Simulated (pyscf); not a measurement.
Structures and frequencies: ωB97X-D3(BJ)/def2-SVP in PySCF.

### Question
HO–Si(OH)(OH)–O–C(F)(F)–F + H• → HO–Si(OH)(OH)–OH + F–C•(F)–F
Surface: doublet. Broken: C–O. Formed: H–O. Give ΔE‡ and ΔE from ωB97M-D3(BJ)/def2-TZVP, relative to the separated reactants.

### Answer
ΔE‡ = 44.0 kcal/mol, ΔE = -6.6 kcal/mol. Zero-point energy shifts the barrier by +0.6 kcal/mol. It is a substitution at O, with an imaginary mode of 1873i cm⁻¹. Abstraction by the radical was not located in this set and often lies lower. One saddle was located; it need not be the lowest between these sides. The angle at the attacked O is 151°.
